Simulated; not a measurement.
A nudged elastic band was laid between two geometries of CH₆Si (8 atoms, charge 0, multiplicity 1).

Level of theory: RKS PBE0-D4/6-31G*.

* movable images: 7
* climbing image: yes
* spring: 5.0 eV/Å²
* optimiser: quadratic models (default)
* start path: through a guess of the saddle point
* force threshold: 0.05 eV/Å
* iteration limit: 60
* end points: relaxed

Image 0:

```xyz
8
Properties=species:S:1:pos:R:3
Si 0.380 0.011 0.051
C 0.873 -0.012 1.866
H -0.006 -0.126 2.509
H 1.554 -0.844 2.075
H 1.379 0.917 2.146
H 1.579 0.162 -0.823
H -0.545 1.146 -0.234
H -0.312 -1.255 -0.328
```

Image 8:

```xyz
8
Properties=species:S:1:pos:R:3
Si 0.151 0.016 -0.914
C 1.211 0.014 1.762
H 0.155 -0.178 1.951
H 1.821 -0.793 2.172
H 1.503 0.979 2.179
H 1.451 0.052 0.672
H -0.745 1.053 -0.241
H -0.645 -1.143 -0.319
```

**Question.** Which bonds break or form, and what moves?

**Answer.** Bonds broken: Si1–C2, Si1–H6. Bonds formed: C2–H6. CH6Si becomes CH4 + H2Si.

**Question.** Give the energies along the band, and the barrier.

**Answer.** The forces met the threshold. The highest image is number 5 of 0 to 8, 3.11 eV above the first end and 0.86 eV above the last; the last end lies 2.25 eV above the first. A vibrational analysis at the climbing image gives one clearly imaginary mode, 1239i cm⁻¹: a first-order saddle point. The orbitals stay closed-shell, which can raise the energy where a bond breaks towards radicals; this wasn't checked here.

```
image  path coordinate (Å)  energy (eV)  Si1–C2 (Å)  Si1–H6 (Å)  C2–H6 (Å)
    0                 0.00         0.00        1.88        1.49       2.79
    1                 0.30         0.10        1.86        1.49       2.57
    2                 0.61         0.51        1.85        1.48       2.31
    3                 0.91         1.42        1.92        1.45       2.03
    4                 1.21         2.59        2.08        1.45       1.77
    5                 1.52         3.11        2.26        1.52       1.53
    6                 1.85         2.65        2.42        1.66       1.24
    7                 2.18         2.29        2.68        1.88       1.13
    8                 2.52         2.25        2.88        2.05       1.12
```

**Question.** What is the geometry of the highest image?

**Answer.** 
```xyz
8
Properties=species:S:1:pos:R:3
Si 0.268 0.022 -0.471
C 0.999 0.005 1.671
H 0.025 -0.139 2.135
H 1.659 -0.827 1.923
H 1.430 0.958 1.984
H 1.591 0.100 0.264
H -0.634 1.143 -0.071
H -0.434 -1.262 -0.173
```

**Question.** What are the harmonic wavenumbers there?

**Answer.** 1239i, 110, 429, 538, 643, 796, 833, 972, 1040, 1242, 1481, 1507, 2193, 2238, 2242, 3114, 3226, 3239 cm⁻¹.

The run took 110 s on 1 thread of Arm Neoverse V1, with other jobs on the host, peak memory 0.097 GiB.
